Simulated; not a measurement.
`O=C1CC1(F)F`, relaxed with RKS PBE0-D4/def2-TZVP from a PBE-D4/def2-SVP geometry. The force threshold is 0.005 eV/Å; the program also tests the step.

Charge 0, multiplicity 1.

Start:

```xyz
8

O    -0.618   -1.090   -1.813
C    -0.283   -0.498   -0.821
C     0.427    0.693   -0.238
C    -0.233   -0.357    0.669
F    -1.332    0.004    1.366
F     0.567   -1.149    1.415
H    -0.060    1.684   -0.310
H     1.533    0.713   -0.268
```

```csv
step,energy (eV),largest force (eV/Å),largest move (Å)
1,-10615.4393,1.394,0.000
2,-10615.4826,0.232,0.022
3,-10615.4868,0.068,0.008
4,-10615.4869,0.015,0.001
5,-10615.4869,0.007,0.000
6,-10615.4869,0.003,0.001
```

End:

```xyz
8

O    -0.611   -1.078   -1.788
C    -0.277   -0.490   -0.815
C     0.425    0.688   -0.237
C    -0.231   -0.352    0.659
F    -1.317    0.003    1.353
F     0.558   -1.137    1.400
H    -0.059    1.660   -0.305
H     1.512    0.705   -0.266
```

Run time 19 s (4 threads of an Intel Xeon 6975P-C on a shared host); peak host memory 0.47 GiB.
